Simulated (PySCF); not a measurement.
C4H6F2.
Numbering: `[CH3:1]/[CH:2]=[CH:3]\[CH:4]([F:5])[F:6]` (hydrogens: H7, H8, H9 on C1; H10 on C2; H11 on C3; H12 on C4)

Method: PBE0-D3(BJ)/def2-SVP geometry optimisation, gas phase (PySCF).

Entries marked ? are missing. Bonds in one row agree within 0.01 Å.

```tsv
coordinate	value
C1–C2	?
C2=C3	?
C3–C4	?
C4–F5, C4–F6	1.355 Å
C1–H7, C1–H8, C1–H9	1.101 Å
C2–H10	1.096 Å
C3–H11	1.094 Å
C4–H12	1.105 Å
C1–C2–C3	?
C2–C3–C4	124.2°
C3–C4–F5	?
C3–C4–F6	?
F5–C4–F6	107.6°
```

Problem. Estimate the withheld lengths and angles.

Solution. 
- C1–C2 = 1.492 Å, drawn single (allylic carbon to alkene CH carbon); equal to the sum of covalent radii, 1.49 Å.
- C2=C3 = 1.336 Å, drawn double (both ends alkene CH carbon); 0.12 Å below the sum of covalent radii, 1.46 Å.
- C3–C4 = 1.496 Å, drawn single (alkene CH carbon to CHF2 carbon); 0.01 Å above the sum of covalent radii, 1.49 Å.
- C1–C2–C3 = 126.6°, at the alkene CH carbon; the outer atoms are 2.527 Å apart.
- C3–C4–F5 = 111.2°, at the CHF2 carbon; the outer atoms are 2.357 Å apart.
- C3–C4–F6 = 109.7°, at the CHF2 carbon; the outer atoms are 2.329 Å apart.

Radii are Cordero's, carbon taken as 0.76, 0.73 or 0.69 Å for four, three, and two or fewer neighbours.

Whether it is a minimum is left open (no frequencies). The numbers are those of one conformer (C2–C3–C4–F5 70°).

Time and hardware: the PBE0-D3(BJ)/def2-SVP geometry optimisation behind this (12 atoms in its input) took 31 s (wall time) on one thread of Arm Neoverse V2, with a peak memory of 0.47 GiB. The host was shared, so the time is rough.
